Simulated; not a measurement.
Input:

Input:
```yaml
crystal:
  periodic: [false, false, false]
  atoms:
    - {symbol: C, position_ang: [1.27659452, -0.02760110, 0.09410419]}
    - {symbol: C, position_ang: [0.00218561, -0.01387330, -0.35644002]}
    - {symbol: C, position_ang: [-1.27763778, 0.03422327, 0.07603588]}
    - {symbol: H, position_ang: [2.12482728, -0.07439412, -0.57723991]}
    - {symbol: H, position_ang: [1.49660155, 0.00840905, 1.16178151]}
    - {symbol: H, position_ang: [-2.11756425, 0.02829160, -0.60725004]}
    - {symbol: H, position_ang: [-1.51071869, 0.08120027, 1.14050812]}
basis:
  gaussian:
    orbitals: def2-TZVPD
hamiltonian:
  xc: {name: r2SCANh}
magnetization: {spin_polarized: true, initial_magnetization: 2}
output: {forces: true}
```

### Question
Which total energy does the run end on?

### Answer
-116.54964 Eh (r2SCANh/def2-TZVPD). The basis has 147 functions.
